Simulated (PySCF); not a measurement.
Species: C₅H₁₃N.
Numbering: `[CH3:1][CH2:2][CH2:3][CH2:4][NH:5][CH3:6]` (hydrogens: H7, H8, H9 on C1; H10, H11 on C2; H12, H13 on C3; H14, H15 on C4; H16 on N5; H17, H18, H19 on C6)

Cartesian coordinates in Å at the GFN2-xTB level; atoms count from 1:
```xyz
19
C5H13N angstrom
C     -3.0284    0.4759    0.1641
C     -1.6480    0.5042   -0.4804
C     -0.5668   -0.0228    0.4593
C      0.8134    0.0018   -0.1901
N      1.8275   -0.4459    0.7459
C      3.1543   -0.4830    0.1695
H     -3.7798    0.8502   -0.5275
H     -3.0451    1.0954    1.0577
H     -3.2987   -0.5392    0.4472
H     -1.4035    1.5284   -0.7704
H     -1.6608   -0.1021   -1.3893
H     -0.8083   -1.0483    0.7513
H     -0.5350    0.5823    1.3670
H      0.7986   -0.6078   -1.1135
H      1.0656    1.0276   -0.4787
H      1.5804   -1.3704    1.0889
H      3.4445    0.5318   -0.1046
H      3.2255   -1.1140   -0.7309
H      3.8548   -0.8549    0.9151
```

Jobs on this species (19 atoms, 50 electrons) with PySCF (density fitting). Hardware of each: Arm Neoverse V2, one thread, no GPU, on a shared host. Times come from a shared host and carry two figures at best. Peak memory is the resident size of the whole Python process, interpreter and libraries included.

| level and settings | work | basis functions | SCF cycles | wall time | peak memory |
| --- | --- | --- | --- | --- | --- |
| PBE0/def2-SVPD | 6 singlets by full TDDFT, 2 Tamm–Dancoff triplets, polarisability | 224 | ? | ? | ? |
| PBE0/6-31G-J, damping 0.2 at the start, DIIS from the seventh cycle | 6 singlets by full TDDFT, 2 Tamm–Dancoff triplets, polarisability | 124 | 12 | 16 s | 0.69 GiB |
| B97-D/pcSseg-1, IEF-PCM chloroform | shieldings, charges and field gradients | 167 | 12 | 17 s | 0.74 GiB |
| PBE0/cc-pVDZ, level shift 0.1 Eh | spin–spin couplings from 19 perturbed nuclei, spin–dipole term for 1 of them | 149 | 9 | 29 s | 0.73 GiB |
| LDA/cc-pVDZ, start guess sap | shieldings, charges and field gradients | 149 | 15 | 19 s | 0.68 GiB |
| PBE/pcSseg-1 | shieldings | 167 | 12 | 23 s | 0.64 GiB |
| PBE0/pcSseg-1 | shieldings, charges and field gradients | 167 | 12 | 19 s | 0.74 GiB |

Q: Fill in the missing figures.

A: 
- PBE0/def2-SVPD; 6 singlets by full TDDFT, 2 Tamm–Dancoff triplets, polarisability: 33 s, 0.90 GiB, 12 SCF cycles

Q: What do all jobs in the table cost together?

A: About 2.6 min; the longest takes about 21 % of that, and about 2.1 times as long as the shortest.

Note: B97-D ran without an empirical dispersion term, which enters the total energy and its gradient alone.
